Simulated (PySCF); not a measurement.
# Ionisation of `C=C=C=O` (C3H2O)

Molecule: `C=C=C=O` (C3H2O). Numbering: `[CH2:1]=[C:2]=[C:3]=[O:4]`

Level of theory: ωB97X-D3(BJ)/ma-def2-TZVP single points in PySCF, grid level 2; every species was optimised with PBE0-D3(BJ)/def2-SVP. The prefix ma- adds one diffuse s and one diffuse p function on all atoms but H. ωB97X-D3(BJ) is ωB97X-V with D3(BJ) in place of VV10. Thermal corrections: PBE0-D3(BJ)/def2-SVP frequencies, unscaled, ideal gas at 298.15 K and 1 bar, quasi-RRHO entropy.

Frontier levels of the parent: HOMO -9.14 eV, LUMO -0.72 eV.

Oxidation to the radical cation:
| Item | Value |
| --- | --- |
| Vertical ionisation energy (electronic) | 9.17 eV |
| Adiabatic ionisation energy (with zero-point energy) | 8.99 eV |
| Adiabatic, electronic part | 9.02 eV |
| Vertical gap at the product's structure | 8.90 eV |
| Inner reorganisation energy (four-point) | 269 meV |
| Relaxation of product / of parent | 142 / 127 meV |
| ⟨S²⟩ of the product | 0.765 |
| Largest spin populations | C2 0.68, O4 0.31, C1 -0.10 |
| Largest changes of atomic charge | C2 0.30, O4 0.27, C3 0.14, H (on C1) 0.10 |
| Distances that move most (Å) | C2–C3 1.288 → 1.323; C3–O4 1.170 → 1.138; C1–C2 1.322 → 1.308; C1–H 1.099 → 1.105 |
| Potential in dichloromethane | 6.62 V absolute, 1.92 V against Fc+/Fc computed at 4.70 V (solvation -11 → -239 kJ/mol) |

Solvents are IEF-PCM continua (electrostatics only, gas-phase structures); absolute potentials refer to an electron at rest in vacuum. Fc+/Fc in dichloromethane, 4.70 V, is ωB97X-D3(BJ)/ma-def2-TZVP on PBE0-D3(BJ)/def2-SVP structures with GFN2-xTB thermal terms. Benchmark calculations put it near 5.0 V in acetonitrile and DMSO, so it is about 0.3 V low, and the value against it can read up to that much too high.

Measured values (NIST Chemistry WebBook, evaluated or the median of agreeing entries): adiabatic ionisation energy 9.15 eV (computed 8.99, difference -0.16).

Timing: the PySCF run behind this (6 atoms in its input) took 1.8 min of wall time on one thread of Arm Neoverse V1, with a peak memory of 0.58 GiB. The host was shared with other jobs, which can slow a run.
